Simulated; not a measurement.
Input for the program: R-CCSD(T)/aug-cc-pVDZ on CH2O2 (SMILES O=CO) with ghost functions, monomers drawn apart or pushed together.

Input:
```yaml
crystal:
  periodic: [false, false, false]
  atoms:
    - {symbol: O, position_ang: [0.31349729, -1.23722592, 4.21525295]}
    - {symbol: C, position_ang: [-0.18091728, -0.26194678, 4.70992704]}
    - {symbol: O, position_ang: [-0.63426849, 0.80528462, 4.04367452]}
    - {symbol: H, position_ang: [-0.32671218, -0.11825805, 5.78895393]}
    - {symbol: H, position_ang: [-0.49517266, 0.65702633, 3.08527967]}
basis:
  gaussian:
    orbitals: aug-cc-pVDZ
    ghost_atoms:
      - {symbol: C, position_ang: [-0.58150730, -0.24367681, -0.01598849]}
      - {symbol: C, position_ang: [0.61768397, 0.32000242, 0.07119156]}
      - {symbol: H, position_ang: [-0.80659325, -1.16662531, 0.50484006]}
      - {symbol: H, position_ang: [-1.37330316, 0.19039615, -0.61470625]}
      - {symbol: H, position_ang: [0.85552135, 1.23807526, -0.45262081]}
      - {symbol: H, position_ang: [1.40550771, -0.12684313, 0.66566728]}
magnetization: {spin_polarized: false}
correlation: {method: ccsd_t, electrons: outside_noble_gas}
scf: {lower_state_search: off}
```

Task: Predict the final total energy.

Result: -189.3556 hartree (reference determinant -188.7972, T1 diagnostic 0.018).

Task: How many basis functions does it have, and what does it roughly cost on one machine?

Result: 169 functions; roughly 26 core-seconds.
